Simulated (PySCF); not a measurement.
A run for PySCF: R-MP2/6-31G* on Na2, a point of a bond scan (R = 6.111 Å).

```python
from pyscf import gto, scf, dft, mp
from pyscf.data.elements import chemcore

mol = gto.M(
    atom='''
    Na   -0.00000000   -0.00000000   -1.52777963
    Na    0.00000000    0.00000000    4.58333889
    ''',
    basis='6-31g*',
    cart=True,
    charge=0, spin=0, verbose=3, max_memory=1800)
mf = scf.RHF(mol)
mf.conv_tol = 1e-8
mf.max_cycle = 100
mf.kernel()
if not mf.converged:
    mf = mf.newton().run(mf.mo_coeff, mf.mo_occ)
pt = mp.MP2(mf, frozen=chemcore(mol)).run()
```

Program output:

```
converged SCF energy = -323.639078801785
E(RMP2) = -323.666616629792  E_corr = -0.0275378280063595
E(SCS-RMP2) = -323.67090457928  E_corr = -0.0318257774945737
```

Self-consistency was reached.

Cost: around 0.18 core-seconds (rough).
